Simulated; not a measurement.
Reactions of `COCCCl`.

Program: an electronic-structure code. Geometries: PBE0-D4/def2-TZVP. ΔE: electronic, gas phase. CCSD(T)/CBS adds triple-zeta CCSD(T) − MP2 to the extrapolated MP2 energy (def2 sets, frozen cores). This one scheme is used for every species, atoms too. Open shells (•) are unrestricted, without spin–orbit coupling. Spin–orbit coupling would lower the free atoms: a little for C, Cl, O. Each species was taken in one conformer, which may not be the lowest.

Problem. Order these by ΔE at CCSD(T)/CBS, lowest first. (An estimate is asked.)
A. `COCCCl` → 3 C• + Cl• + 7 H• + O•
B. `COCCCl` + ethanol → `CCOCCCl` + CH₃OH
C. `COCCCl` → `[CH2]COC`• + Cl•
D. `COCCCl` + HCl → `ClCCl` + dimethyl ether
E. `COCCCl` + H₂O → `COCCO` + HCl

Solution. B (-1.6 kJ/mol), E (+17.5 kJ/mol), D (+47.0 kJ/mol), C (+369.2 kJ/mol), A (+4490.1 kJ/mol).

Largest T1 diagnostic: 0.011, for `[CH2]COC`•.

Wall times of runs on species here: PBE0-D4/def2-TZVP vibrational analysis (8 runs), 0.8 s to 6.3 min each. They ran on 2 to 4 threads of various AMD EPYC and Arm Neoverse processors (where recorded), plus one NVIDIA H100 GPU for one of the runs. Some shared hosts and GPUs; development build.
